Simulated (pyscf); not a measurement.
This saddle point was located with ωB97X-D3(BJ)/def2-SVP in PySCF.

```xyz
9

F     -0.1519    -1.6587     1.6571
C     -1.0256    -1.2448     0.7756
F     -2.1838    -1.0679     1.3582
O     -0.9386    -1.5511    -0.4241
Si    -0.3616     0.2765    -0.8216
F      0.0557     1.8331    -0.6436
F      0.9978    -0.3237    -1.4191
F     -1.6306     0.4255    -1.7874
H     -0.5920     0.2356     0.7454
```
Charge 0, spin multiplicity 1.

Surface: singlet, charge 0. Lowest wavenumbers (cm⁻¹): 611i, 51, 101, 175, 228.

Question: Name the species on either side of this saddle.

Answer: F–CH(F)–O–Si(F)(F)–F ⇌ O=C(F)–F + F–SiH(F)–F, an elimination read from left to right: C–H, O–Si broken and H–Si formed. At ωB97M-D3(BJ)/def2-TZVP it lies +73.7 kcal/mol from the left side (each side as separated species at their lowest minima found). On the reactant side the descent ends in a point that may be a rotor saddle (no frequency run), 1.3 kcal/mol over the lowest minimum found and 73.1 kcal/mol under the saddle at ωB97X-D3(BJ)/def2-TZVP. The same reactants have a lower exit, to O=CH–F + F–Si(F)(F)–F (barrier +27.6 kcal/mol at ωB97M-D3(BJ)/def2-TZVP, against +73.7 kcal/mol here). This is the saddle that the search found; another between the same sides may lie lower.
